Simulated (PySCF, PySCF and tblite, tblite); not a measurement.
# C₄H₇ClO: conformers and averaged spectra, part 2 of 4

PySCF and tblite. Atoms count from 0. Earlier steps stand in the parts before.

## 4. DFT optimisation, conformer 1: PBE0-D3(BJ)/def2-SVP

The job: settings as JSON, then the geometry in Å.

```
{"job": {"kind": "geom", "xc": "PBE0", "basis": "def2-SVP", "d3": "d3bj", "grid": 1, "maxiter": 40}, "charge": 0, "multiplicity": 1}
C     -1.363288     0.721152     0.214324
C     -0.477144    -0.140691    -0.663832
Cl    -1.468295    -1.441108    -1.415318
C      0.663018    -0.792537     0.109374
C      1.726670     0.184308     0.525534
O      1.743081     1.356942     0.285452
H     -2.175122     1.149265    -0.367893
H     -1.788541     0.133999     1.025564
H     -0.768993     1.531024     0.631264
H     -0.074133     0.446101    -1.492988
H      0.284285    -1.292164     1.005273
H      1.148215    -1.560183    -0.500706
H      2.545858    -0.295622     1.096764
```

Standard output:

```text
step   0  E = -691.33170260  max force = 0.015319
step   1  E = -691.33263883  max force = 0.002717
step   2  E = -691.33266134  max force = 0.001142
step   3  E = -691.33264427  max force = 0.002223
step   4  E = -691.33266911  max force = 0.000603
step   5  E = -691.33267122  max force = 0.000093
optimisation converged
```

Run time: 18 s. Hardware: 1 thread of AMD EPYC 9R45, shared host; peak memory 0.52 GiB.

Gain 0.026 eV; displacement 0.02 Å root mean square.

## 5. DFT optimisation, conformer 2: PBE0-D3(BJ)/def2-SVP

The job: settings as JSON, then the geometry in Å.

```
{"job": {"kind": "geom", "xc": "PBE0", "basis": "def2-SVP", "d3": "d3bj", "grid": 1, "maxiter": 40}, "charge": 0, "multiplicity": 1}
C     -1.438781     0.432071    -0.118275
C     -0.505943    -0.657230     0.377722
Cl    -1.218388    -1.424811     1.840539
C      0.873935    -0.113416     0.731435
C      1.623488     0.336710    -0.493081
O      2.263342     1.343335    -0.580911
H     -2.416555     0.021010    -0.356548
H     -1.561385     1.201776     0.640128
H     -1.020845     0.888974    -1.013756
H     -0.420002    -1.459822    -0.360459
H      0.795985     0.712208     1.440949
H      1.470776    -0.906225     1.192841
H      1.549986    -0.374092    -1.340972
```

Standard output:

```text
step   0  E = -691.32782963  max force = 0.010074
step   1  E = -691.32869254  max force = 0.002366
step   2  E = -691.32871238  max force = 0.000528
step   3  E = -691.32869522  max force = 0.001590
step   4  E = -691.32870706  max force = 0.000585
step   5  E = -691.32871315  max force = 0.000311
optimisation converged
```

Wall time 17 s (1 thread of AMD EPYC 9R45, shared host); peak memory 0.5 GiB.

Gain 0.024 eV; displacement 0.03 Å root mean square.

## 6. DFT optimisation, conformer 3: PBE0-D3(BJ)/def2-SVP

The job: settings as JSON, then the geometry in Å.

```
{"job": {"kind": "geom", "xc": "PBE0", "basis": "def2-SVP", "d3": "d3bj", "grid": 1, "maxiter": 40}, "charge": 0, "multiplicity": 1}
C     -1.772722     0.276682     0.208975
C     -0.409700     0.045130    -0.418657
Cl    -0.453249    -1.496832    -1.345158
C      0.697323    -0.028127     0.628264
C      2.075210    -0.152802     0.033877
O      3.048145     0.409366     0.447038
H     -2.545722     0.291115    -0.555175
H     -2.003200    -0.512364     0.920932
H     -1.780097     1.232539     0.728555
H     -0.187473     0.824121    -1.152832
H      0.661778     0.857049     1.267235
H      0.538565    -0.908987     1.258126
H      2.126754    -0.836403    -0.833096
```

Standard output:

```text
step   0  E = -691.32899995  max force = 0.011273
step   1  E = -691.32988030  max force = 0.002973
step   2  E = -691.32987608  max force = 0.001961
step   3  E = -691.32990482  max force = 0.000711
step   4  E = -691.32990714  max force = 0.000286
optimisation converged
```

It took 14 s on 1 thread of AMD EPYC 9R45, shared host; peak memory 0.5 GiB.

Gain 0.025 eV; displacement 0.02 Å root mean square.

## 7. DFT optimisation, conformer 4: PBE0-D3(BJ)/def2-SVP

The job: settings as JSON, then the geometry in Å.

```
{"job": {"kind": "geom", "xc": "PBE0", "basis": "def2-SVP", "d3": "d3bj", "grid": 1, "maxiter": 40}, "charge": 0, "multiplicity": 1}
C     -1.449734    -0.231317    -0.387295
C     -0.465488     0.758922     0.208752
Cl     0.002304     1.962256    -1.045589
C      0.786972     0.077038     0.752003
C      1.525254    -0.721524    -0.290338
O      1.978753    -1.815997    -0.117833
H     -0.989482    -0.787474    -1.200733
H     -1.765667    -0.936008     0.379196
H     -2.327207     0.284369    -0.769354
H     -0.941071     1.342796     1.001526
H      1.483435     0.835912     1.121002
H      0.517122    -0.575956     1.584929
H      1.640420    -0.192533    -1.253994
```

Standard output:

```text
step   0  E = -691.32880985  max force = 0.009235
step   1  E = -691.32973479  max force = 0.002207
step   2  E = -691.32974259  max force = 0.001377
step   3  E = -691.32974460  max force = 0.000960
step   4  E = -691.32975616  max force = 0.000167
optimisation converged
```

Wall time 14 s (1 thread of AMD EPYC 9R45, shared host); peak memory 0.51 GiB.

Relaxing gained 0.026 eV and moved the atoms by 0.04 Å on average (rms).

## 8. DFT optimisation, conformer 5: PBE0-D3(BJ)/def2-SVP

The job: settings as JSON, then the geometry in Å.

```
{"job": {"kind": "geom", "xc": "PBE0", "basis": "def2-SVP", "d3": "d3bj", "grid": 1, "maxiter": 40}, "charge": 0, "multiplicity": 1}
C     -1.795146     0.102864    -0.097147
C     -0.358442     0.490967     0.196272
Cl    -0.030301     2.110090    -0.513564
C      0.650661    -0.493126    -0.384042
C      2.029075    -0.329562     0.201347
O      2.290184     0.255519     1.211007
H     -2.028242    -0.842267     0.389387
H     -2.476285     0.862719     0.276414
H     -1.949760    -0.003023    -1.168363
H     -0.189141     0.601334     1.270508
H      0.334038    -1.516780    -0.157736
H      0.702871    -0.399570    -1.470301
H      2.816098    -0.838678    -0.389212
```

Standard output:

```text
step   0  E = -691.33004600  max force = 0.013879
step   1  E = -691.33108473  max force = 0.002420
step   2  E = -691.33110453  max force = 0.001182
step   3  E = -691.33107885  max force = 0.002375
step   4  E = -691.33110276  max force = 0.000898
step   5  E = -691.33111010  max force = 0.000180
optimisation converged
```

Run time: 16 s. Hardware: 1 thread of AMD EPYC 9R45, shared host; peak memory 0.5 GiB.

Relaxing gained 0.029 eV and moved the atoms by 0.03 Å on average (rms).

## 9. DFT optimisation, conformer 6: PBE0-D3(BJ)/def2-SVP

The job: settings as JSON, then the geometry in Å.

```
{"job": {"kind": "geom", "xc": "PBE0", "basis": "def2-SVP", "d3": "d3bj", "grid": 1, "maxiter": 40}, "charge": 0, "multiplicity": 1}
C     -1.340827     0.698052     0.000741
C     -0.503264    -0.446801    -0.537804
Cl    -1.506225    -1.941792    -0.545915
C      0.754439    -0.729630     0.289091
C      1.684810     0.456182     0.261927
O      2.670885     0.534941    -0.410774
H     -2.265980     0.783595    -0.564184
H     -1.589660     0.532308     1.046447
H     -0.794436     1.634111    -0.091932
H     -0.231201    -0.270824    -1.581607
H      0.466463    -0.941547     1.320327
H      1.270641    -1.594049    -0.132153
H      1.379965     1.285941     0.928107
```

Standard output:

```text
step   0  E = -691.32634878  max force = 0.011419
step   1  E = -691.32723981  max force = 0.002573
step   2  E = -691.32726407  max force = 0.000510
step   3  E = -691.32726025  max force = 0.000515
step   4  E = -691.32726431  max force = 0.000483
step   5  E = -691.32726451  max force = 0.000656
step   6  E = -691.32726597  max force = 0.000208
optimisation converged
```

It took 19 s on 1 thread of AMD EPYC 9R45, shared host; peak memory 0.5 GiB.

The energy fell by 0.025 eV, and the atoms moved 0.03 Å (root mean square).

## 10. Shieldings, conformer 1: PBE0/pcSseg-1

The job: settings as JSON, then the geometry in Å.

```
{"job": {"xc": "PBE0", "basis": "pcSseg-1", "kind": "nmr", "pop": true}, "charge": 0, "multiplicity": 1}
C     -1.758929     0.370927    -0.015119
C     -0.872754    -0.514549    -0.862305
Cl    -1.863988    -1.823646    -1.615469
C      0.266649    -1.161346    -0.096487
C      1.343210    -0.205606     0.335489
O      1.359155     0.971690     0.092312
H     -2.575659     0.792423    -0.616911
H     -2.200891    -0.200274     0.815404
H     -1.160803     1.198796     0.393109
H     -0.461713     0.060109    -1.704391
H     -0.106612    -1.698350     0.794472
H      0.755577    -1.937516    -0.712030
H      2.179011    -0.682483     0.911296
```

Standard output:

```text
coarse grid: 11400 points
cycle   1  E = -691.4213766041  dE =  6.583e-01  |g| = 7.743e-01  |ddm| = 3.091e+00
cycle   2  E = -691.0386831771  dE =  3.827e-01  |g| = 1.601e+00  |ddm| = 2.240e+00
cycle   3  E = -691.5415809201  dE = -5.029e-01  |g| = 1.362e-01  |ddm| = 1.730e+00
cycle   4  E = -691.5453684337  dE = -3.788e-03  |g| = 5.575e-02  |ddm| = 1.524e-01
cycle   5  E = -691.5460048277  dE = -6.364e-04  |g| = 1.063e-02  |ddm| = 4.264e-02
cycle   6  E = -691.5460278189  dE = -2.299e-05  |g| = 4.035e-03  |ddm| = 1.110e-02
cycle   7  E = -691.5460311496  dE = -3.331e-06  |g| = 1.282e-03  |ddm| = 4.330e-03
final grid: 105392 points
cycle   8  E = -691.5918703676  dE = -1.491e-05  |g| = 1.219e-02  |ddm| = 2.230e-02
cycle   9  E = -691.5918009583  dE =  6.941e-05  |g| = 2.251e-02  |ddm| = 2.586e-02
cycle  10  E = -691.5918994769  dE = -9.852e-05  |g| = 2.336e-03  |ddm| = 1.772e-02
cycle  11  E = -691.5919005761  dE = -1.099e-06  |g| = 4.299e-04  |ddm| = 2.033e-03
cycle  12  E = -691.5919006146  dE = -3.855e-08  |g| = 1.133e-04  |ddm| = 5.451e-04
cycle  13  E = -691.5919006176  dE = -2.921e-09  |g| = 2.630e-05  |ddm| = 1.204e-04
cycle  14  E = -691.5919006177  dE = -1.662e-10  |g| = 6.442e-06  |ddm| = 2.515e-05
converged SCF energy = -691.5919006177

GIAO shielding tensors (ppm)
atom      isotropic    diamagn.    paramagn.     s11        s22        s33       span
  0 C      158.538     247.479     -88.941    144.347    148.281    182.987     38.640
  1 C      128.386     243.961    -115.575     96.826    121.977    166.355     69.529
  2 Cl     760.031    1145.923    -385.893    514.388    696.347   1069.357    554.968
  3 C      126.119     254.745    -128.626     91.525    115.549    171.283     79.757
  4 C      -18.766     246.696    -265.462   -115.934    -33.457     93.093    209.027
  5 O     -359.789     402.278    -762.067   -998.533   -460.974    380.141   1378.673
  6 H       29.657      28.499       1.159     25.561     27.524     35.888     10.328
  7 H       30.312      29.421       0.892     27.152     28.566     35.219      8.067
  8 H       29.378      30.057      -0.679     24.189     28.060     35.884     11.695
  9 H       27.150      29.832      -2.681     22.906     26.405     32.140      9.235
 10 H       28.716      30.899      -2.183     26.037     27.744     32.368      6.331
 11 H       28.420      30.070      -1.651     24.832     27.277     33.151      8.319
 12 H       21.562      27.137      -5.574     19.611     19.663     25.414      5.802
```

Wall time 6.7 s (1 thread of AMD EPYC 9R45, shared host); peak memory 0.76 GiB.

This run: HOMO -7.76 eV, LUMO -0.97 eV; dipole 1.79 D.

## 11. Shieldings, conformer 2: PBE0/pcSseg-1

The job: settings as JSON, then the geometry in Å.

```
{"job": {"xc": "PBE0", "basis": "pcSseg-1", "kind": "nmr", "pop": false}, "charge": 0, "multiplicity": 1}
C     -1.471706     0.431163    -0.003626
C     -0.534920    -0.653968     0.481655
Cl    -1.219000    -1.429942     1.956630
C      0.867077    -0.146289     0.785187
C      1.599017     0.279275    -0.461480
O      2.218535     1.299789    -0.580410
H     -2.467073     0.022525    -0.224491
H     -1.578140     1.218135     0.757541
H     -1.074122     0.893441    -0.921877
H     -0.479603    -1.465435    -0.260702
H      0.847187     0.691588     1.497822
H      1.452687    -0.964586     1.239972
H      1.540545    -0.456990    -1.308764
```

Standard output:

```text
coarse grid: 11400 points
cycle   1  E = -691.4146163497  dE =  6.601e-01  |g| = 7.826e-01  |ddm| = 3.083e+00
cycle   2  E = -691.0083657156  dE =  4.063e-01  |g| = 1.640e+00  |ddm| = 2.171e+00
cycle   3  E = -691.5383569528  dE = -5.300e-01  |g| = 1.316e-01  |ddm| = 1.662e+00
cycle   4  E = -691.5419011861  dE = -3.544e-03  |g| = 5.703e-02  |ddm| = 1.440e-01
cycle   5  E = -691.5425837513  dE = -6.826e-04  |g| = 9.869e-03  |ddm| = 4.299e-02
cycle   6  E = -691.5426044621  dE = -2.071e-05  |g| = 3.152e-03  |ddm| = 1.118e-02
cycle   7  E = -691.5426062171  dE = -1.755e-06  |g| = 9.155e-04  |ddm| = 2.936e-03
final grid: 105392 points
cycle   8  E = -691.5881126249  dE = -1.661e-05  |g| = 1.209e-02  |ddm| = 2.185e-02
cycle   9  E = -691.5880384917  dE =  7.413e-05  |g| = 2.294e-02  |ddm| = 2.420e-02
cycle  10  E = -691.5881410086  dE = -1.025e-04  |g| = 2.201e-03  |ddm| = 1.692e-02
cycle  11  E = -691.5881419530  dE = -9.443e-07  |g| = 4.011e-04  |ddm| = 1.783e-03
cycle  12  E = -691.5881419874  dE = -3.444e-08  |g| = 1.123e-04  |ddm| = 4.971e-04
cycle  13  E = -691.5881419902  dE = -2.801e-09  |g| = 2.635e-05  |ddm| = 1.234e-04
cycle  14  E = -691.5881419903  dE = -1.492e-10  |g| = 6.237e-06  |ddm| = 2.106e-05
converged SCF energy = -691.5881419903

GIAO shielding tensors (ppm)
atom      isotropic    diamagn.    paramagn.     s11        s22        s33       span
  0 C      157.745     247.800     -90.056    142.341    150.087    180.805     38.464
  1 C      128.931     245.796    -116.865    100.226    122.839    163.728     63.502
  2 Cl     748.087    1146.317    -398.231    513.538    665.930   1064.792    551.254
  3 C      126.173     251.485    -125.313    100.513    121.818    156.187     55.675
  4 C      -16.954     248.598    -265.553   -111.318    -28.432     88.887    200.204
  5 O     -391.130     396.486    -787.617  -1042.007   -474.335    342.951   1384.958
  6 H       29.620      28.704       0.916     25.387     27.605     35.867     10.480
  7 H       29.971      29.443       0.529     27.057     27.895     34.963      7.907
  8 H       30.178      30.148       0.031     25.600     28.024     36.911     11.311
  9 H       27.021      30.348      -3.328     22.905     25.714     32.444      9.540
 10 H       28.915      30.666      -1.750     26.505     28.355     31.885      5.380
 11 H       28.577      29.237      -0.659     25.243     27.412     33.077      7.835
 12 H       21.708      28.416      -6.708     19.352     20.198     25.575      6.223
```

It took 5.8 s on 1 thread of AMD EPYC 9R45, shared host; peak memory 0.77 GiB.

In short: HOMO -7.70 eV, LUMO -1.13 eV; dipole 1.68 D.

## 12. Shieldings, conformer 3: PBE0/pcSseg-1

The job: settings as JSON, then the geometry in Å.

```
{"job": {"xc": "PBE0", "basis": "pcSseg-1", "kind": "nmr", "pop": false}, "charge": 0, "multiplicity": 1}
C     -1.844356    -0.365148    -0.167783
C     -0.485006    -0.636932    -0.772542
Cl    -0.550602    -2.181594    -1.713536
C      0.619181    -0.723163     0.268896
C      2.012683    -0.871448    -0.288879
O      2.976336    -0.326213     0.177192
H     -2.619895    -0.334963    -0.945283
H     -2.109810    -1.148677     0.557494
H     -1.834568     0.604222     0.354936
H     -0.241820     0.133577    -1.520033
H      0.608999     0.171022     0.912187
H      0.423964    -1.597124     0.917092
H      2.097960    -1.547493    -1.176788
```

Standard output:

```text
coarse grid: 11400 points
cycle   1  E = -691.4170196862  dE =  6.515e-01  |g| = 7.789e-01  |ddm| = 3.075e+00
cycle   2  E = -691.0355809216  dE =  3.814e-01  |g| = 1.604e+00  |ddm| = 2.130e+00
cycle   3  E = -691.5388538758  dE = -5.033e-01  |g| = 1.326e-01  |ddm| = 1.630e+00
cycle   4  E = -691.5425843612  dE = -3.730e-03  |g| = 5.315e-02  |ddm| = 1.465e-01
cycle   5  E = -691.5431673153  dE = -5.830e-04  |g| = 1.025e-02  |ddm| = 4.165e-02
cycle   6  E = -691.5431895838  dE = -2.227e-05  |g| = 3.501e-03  |ddm| = 1.067e-02
cycle   7  E = -691.5431918264  dE = -2.243e-06  |g| = 1.094e-03  |ddm| = 3.370e-03
final grid: 105392 points
cycle   8  E = -691.5888958887  dE = -1.499e-05  |g| = 1.269e-02  |ddm| = 2.194e-02
cycle   9  E = -691.5888152254  dE =  8.066e-05  |g| = 2.396e-02  |ddm| = 2.590e-02
cycle  10  E = -691.5889274716  dE = -1.122e-04  |g| = 2.289e-03  |ddm| = 1.798e-02
cycle  11  E = -691.5889285100  dE = -1.038e-06  |g| = 4.222e-04  |ddm| = 1.832e-03
cycle  12  E = -691.5889285477  dE = -3.772e-08  |g| = 1.166e-04  |ddm| = 5.011e-04
cycle  13  E = -691.5889285507  dE = -3.041e-09  |g| = 2.585e-05  |ddm| = 1.171e-04
cycle  14  E = -691.5889285509  dE = -1.503e-10  |g| = 6.440e-06  |ddm| = 2.128e-05
converged SCF energy = -691.5889285509

GIAO shielding tensors (ppm)
atom      isotropic    diamagn.    paramagn.     s11        s22        s33       span
  0 C      156.435     246.521     -90.087    134.981    151.693    182.630     47.648
  1 C      127.004     246.415    -119.411     97.092    118.332    165.587     68.495
  2 Cl     764.595    1146.667    -382.072    602.175    642.557   1049.054    446.879
  3 C      129.399     251.225    -121.826    114.683    124.998    148.517     33.834
  4 C      -20.761     246.109    -266.869   -111.467    -42.661     91.846    203.313
  5 O     -391.786     396.815    -788.601  -1064.933   -471.360    360.936   1425.869
  6 H       29.488      28.351       1.137     25.135     27.687     35.643     10.509
  7 H       29.809      29.085       0.724     26.818     28.004     34.604      7.786
  8 H       29.973      29.775       0.198     25.291     27.333     37.295     12.004
  9 H       27.446      30.622      -3.176     23.450     25.967     32.921      9.471
 10 H       29.116      32.193      -3.077     25.144     28.322     33.883      8.739
 11 H       29.022      30.105      -1.083     26.470     27.931     32.665      6.194
 12 H       21.267      26.658      -5.392     18.611     19.455     25.734      7.123
```

It took 5.7 s on 1 thread of AMD EPYC 9R45, shared host; peak memory 0.77 GiB.

In short: HOMO -7.50 eV, LUMO -0.89 eV; dipole 2.72 D.

(Continued in part 3 of 4.)
